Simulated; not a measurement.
Input file for the program: U-CCSD(T)/6-31G on CH3 (SMILES [CH3]), 2S+1 = 2, a point of a bond scan (R = 0.863 Å).

Input:
```yaml
crystal:
  periodic: [false, false, false]
  atoms:
    - {symbol: C, position_ang: [-0.00000000, -0.00000000, -0.00000000]}
    - {symbol: H, position_ang: [0.85531346, -0.11646999, -0.00185467]}
    - {symbol: H, position_ang: [-0.66064567, -0.85310733, 0.00453146]}
    - {symbol: H, position_ang: [-0.40849616, 0.99869481, -0.00221313]}
basis:
  gaussian:
    orbitals: 6-31G
magnetization: {spin_polarized: true, initial_magnetization: 1}
correlation: {method: ccsd_t, electrons: outside_noble_gas}
scf: {omitted_lower_state_checks: [cluster_reference]}
```

Task: Predict the final total energy.

Result: -39.5871 hartree (reference determinant -39.4979, T1 diagnostic 0.005).
